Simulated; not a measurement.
Input file for the program: R-CCSD(T)/cc-pVTZ on CH4O (SMILES CO), a point of a torsion scan.

Input:
```yaml
crystal:
  periodic: [false, false, false]
  atoms:
    - {symbol: C, position_ang: [-0.37922576, -0.03629379, 0.00139493]}
    - {symbol: O, position_ang: [0.91066789, -0.44471135, -0.38223942]}
    - {symbol: H, position_ang: [-0.51986205, -0.10183450, 1.08572505]}
    - {symbol: H, position_ang: [-1.15568341, -0.62928342, -0.49442420]}
    - {symbol: H, position_ang: [-0.47913214, 1.00302921, -0.30576277]}
    - {symbol: H, position_ang: [1.04450931, -1.35876479, -0.11084814]}
basis:
  gaussian:
    orbitals: cc-pVTZ
magnetization: {spin_polarized: false}
correlation: {method: ccsd_t, electrons: outside_noble_gas}
scf: {lower_state_search: off}
```

The head of its log:

```
WARN dft: RAYON_NUM_THREADS=2 ignored (pool sized by the plan → 2); use --threads N
Functional definition: HF
these checks for a lower state are left out or cut short: stability, starts, cluster_reference, orbital_swaps, neighbouring_geometries, increment
integrals: 0.17 GiB planned
661 factors; integrals over basis functions are off by at most 1.2e-3 eV
mean field: 0.18 GiB planned
mean field evaluation 1: about -3130.0654 eV, gradient 2.9e1 eV
mean field evaluation 2: about -3130.0662 eV, gradient 2.9e1 eV
mean field evaluation 4: about -3131.7219 eV, gradient 2.6e0 eV
mean field evaluation 8: about -3131.7408 eV, gradient 8.8e-5 eV
mean field -3131.74079726 eV, -115.0893515292 hartree, gradient 2.4e-6 eV, S^2 0.000000; 0 other end points of the search recorded, 0 dependent functions left out
2 core orbitals not correlated
reference -3131.74079726 eV, -115.0893515292 hartree; 7, 7 occupied and 107, 107 virtual orbitals, 661 factors
```

Problem. Give the final energy of this run.

Solution. -115.5505 hartree (reference determinant -115.0894, T1 diagnostic 0.008).
